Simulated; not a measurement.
Input file:

```yaml
crystal:
  periodic: [false, false, false]
  atoms:
    - {symbol: Al, position_ang: [0.000000, 0.000000, 1.179176]}
    - {symbol: P, position_ang: [0.000000, 0.000000, -1.155185]}
    - {symbol: H, position_ang: [0.000000, 1.378539, 1.966597]}
    - {symbol: H, position_ang: [0.000000, -1.378539, 1.966597]}
basis:
  gaussian: {orbitals: 6-31G}
total_charge: 1
magnetization: {spin_polarized: true, initial_magnetization: 1}
correlation: {method: ccsdtq, electrons: outside_noble_gas}
```

```sh
$ dft run in.yaml --threads 2 --pin off --events-out ev --progress --plain --max-ram 23808MiB --backend cuda --devices 0, --max-vram 18GiB
```

The program prints:

```
620 factors; integrals over basis functions are off by at most 1.3e-7 eV
mean field evaluation 1: about -15873.8935 eV, gradient 6.0e0 eV
mean field evaluation 2: about -15873.8980 eV, gradient 6.0e0 eV
mean field evaluation 4: about -15874.5326 eV, gradient 5.6e-1 eV
mean field evaluation 8: about -15874.5422 eV, gradient 2.8e-3 eV
mean field evaluation 16: about -15874.5422 eV, gradient 8.4e-5 eV
mean field evaluation 32: about -15874.4433 eV, gradient 1.9e0 eV
mean field evaluation 64: about -15874.2486 eV, gradient 1.3e0 eV
mean field evaluation 96: about -15874.5690 eV, gradient 2.2e-3 eV
mean field evaluation 128: about -15874.2546 eV, gradient 4.1e-1 eV
mean field evaluation 160: about -15874.6662 eV, gradient 1.7e0 eV
...
mean field -15874.75617411 eV, -583.3865291022 hartree, gradient 2.5e-6 eV, S^2 1.375450; 34 other end points of the search recorded, 0 dependent functions left out
determinant -15874.75617411 eV, -583.3865291022 hartree, with singles and doubles -15876.95864993 eV, -583.4674685959 hartree
determinant -15874.56895738 eV, -583.3796490144 hartree, with singles and doubles -15876.70428793 eV, -583.4581209647 hartree
determinant -15874.26939847 eV, -583.3686404277 hartree, with singles and doubles -15876.74058601 eV, -583.4594548946 hartree
determinant -15874.24480077 eV, -583.3677364788 hartree, with singles and doubles -15876.48215991 eV, -583.4499579106 hartree
determinant -15874.21015703 eV, -583.3664633446 hartree, with singles and doubles -15876.70470705 eV, -583.4581363671 hartree
determinant -15874.20771528 eV, -583.3663736122 hartree, with singles and doubles -15876.92066159 eV, -583.4660725501 hartree
determinant -15874.17959304 eV, -583.3653401387 hartree, with singles and doubles -15876.75710229 eV, -583.4600618568 hartree
determinant -15873.24003056 eV, -583.3308118547 hartree, with singles and doubles -15875.66203305 eV, -583.4198188042 hartree
determinant -15872.62566914 eV, -583.3082344889 hartree, with singles and doubles -15874.89553402 eV, -583.3916504845 hartree
determinant -15872.24712623 eV, -583.2943232936 hartree, with singles and doubles -15874.58871448 eV, -583.3803750745 hartree
determinant -15872.01778816 eV, -583.2858952747 hartree, with singles and doubles -15874.80770170 eV, -583.3884227062 hartree
determinant -15871.52562778 eV, -583.2678087146 hartree, with singles and doubles -15874.47626599 eV, -583.3762426686 hartree
determinant -15871.51588324 eV, -583.2674506091 hartree, with singles and doubles -15873.99754551 eV, -583.3586500153 hartree
determinant -15871.37353665 eV, -583.2622194687 hartree, with singles and doubles -15873.94651007 eV, -583.3567744977 hartree
determinant -15871.34066794 eV, -583.2610115657 hartree, with singles and doubles -15874.05241253 eV, -583.3606663411 hartree
determinant -15874.75617411 eV, -583.3865291022 hartree, with singles and doubles -15877.11745468 eV, -583.4733045627 hartree
determinant -15874.56895738 eV, -583.3796490144 hartree, with singles and doubles -15876.47110039 eV, -583.4495514806 hartree
determinant -15874.26939847 eV, -583.3686404277 hartree, with singles and doubles -15876.96509937 eV, -583.4677056083 hartree
determinant -15874.24480077 eV, -583.3677364788 hartree, with singles and doubles -15876.48246591 eV, -583.4499691559 hartree
determinant -15874.21015703 eV, -583.3664633446 hartree, with singles and doubles -15877.07873740 eV, -583.4718817291 hartree
determinant -15874.20771528 eV, -583.3663736122 hartree, with singles and doubles -15877.07651887 eV, -583.4718001995 hartree
determinant -15874.17959304 eV, -583.3653401387 hartree, with singles and doubles -15877.07680505 eV, -583.4718107165 hartree
determinant -15873.24003056 eV, -583.3308118547 hartree, with singles and doubles -15875.68029716 eV, -583.4204899980 hartree
determinant -15872.62566914 eV, -583.3082344889 hartree, with singles and doubles -15874.59594420 eV, -583.3806407619 hartree
determinant -15872.24712623 eV, -583.2943232936 hartree, with singles and doubles -15874.98770950 eV, -583.3950378711 hartree
determinant -15872.01778816 eV, -583.2858952747 hartree, with singles and doubles -15874.70876228 eV, -583.3847867497 hartree
determinant -15871.52562778 eV, -583.2678087146 hartree, with no singles and doubles
determinant -15871.51588324 eV, -583.2674506091 hartree, with singles and doubles -15873.99578097 eV, -583.3585851700 hartree
determinant -15871.37353665 eV, -583.2622194687 hartree, with singles and doubles -15874.01150392 eV, -583.3591629774 hartree
determinant -15871.34066794 eV, -583.2610115657 hartree, with singles and doubles -15874.02073239 eV, -583.3595021176 hartree
determinant -15874.54224029 eV, -583.3786671795 hartree, with singles and doubles -15876.89629626 eV, -583.4651771409 hartree
10 core orbitals not correlated: weight in the atoms' cores, before any rotation towards them, 1.000 or more for the frozen orbitals, at most 0.000 for the correlated occupied ones
reference -15874.75617411 eV, -583.3865291022 hartree; 5, 4 occupied and 15, 16 virtual orbitals, 620 factors
second order -1.43351363 eV of doubles, -0.00000000 eV of singles
...
the amplitudes ended above the screening CCSD energy; trying again from the screening CCSD amplitudes
...
cycle   4  -2.71217281 eV  change    1.6e-6 eV  update   1.9e-6
cycle   5  -2.71217175 eV  change    1.1e-6 eV  update   1.8e-6
cycle   6  -2.71217121 eV  change    5.4e-7 eV  update   9.2e-7
cycle   7  -2.71217067 eV  change    5.4e-7 eV  update   7.2e-7
cycle   8  -2.71217005 eV  change    6.2e-7 eV  update   5.9e-7
cycle   9  -2.71216959 eV  change    4.6e-7 eV  update   4.6e-7
cycle  10  -2.71216925 eV  change    3.4e-7 eV  update   4.1e-7
cycle  11  -2.71216901 eV  change    2.4e-7 eV  update   3.7e-7
cycle  12  -2.71216887 eV  change    1.4e-7 eV  update   2.7e-7
cycle  13  -2.71216889 eV  change   -2.2e-8 eV  update   2.3e-7
WARN: the amplitudes ended 0.133 eV above the screening CCSD of this reference; a lower solution may exist
Total energy: -15876.98401578 eV, -583.4684007736 hartree
```

The determinant's ⟨S²⟩ is 1.38 against 0.75 for a pure state. The T1 diagnostic is 0.145.

Ran on 2 threads of AMD EPYC 7R13 with a shared H100 80 GB, shared host: 53 s wall, 0.86 GiB peak host memory.
